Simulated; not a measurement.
Someone proposes this structure and relaxes it. [CH3O]+ (intended: SMILES C=[OH+]), reference geometry (rough xTB geometry).

```xyz
5

C     -0.3955     0.0009     0.0056
O      0.7284    -0.4800     0.0056
H     -1.2409    -0.7021     0.0400
H     -0.6228     1.0750    -0.0240
H      1.5308     0.1062    -0.0272
```
Charge +1, spin multiplicity 1.

Calculation: frozen-core CCSD(T)/def2-TZVP, restricted.

After 6 energy evaluations the energy has fallen by 1.45 kcal/mol and the intended bonds are there. The end point (Cs): minimum.

Final geometry:
```xyz
5

C     -0.4106    -0.0037     0.0063
O      0.7351    -0.5060     0.0048
H     -1.2374    -0.7132     0.0406
H     -0.5611     1.0776    -0.0251
H      1.4740     0.1453    -0.0266
```

Bonds are judged by distance (1.2 times the sum of covalent radii, 1.32 for bridging hydrogen, 1.5 where pieces are held stiffly; atoms across a flat four-ring of two O, N, S or halogen bridges, and doubly bridged s-block atoms, are not joined).
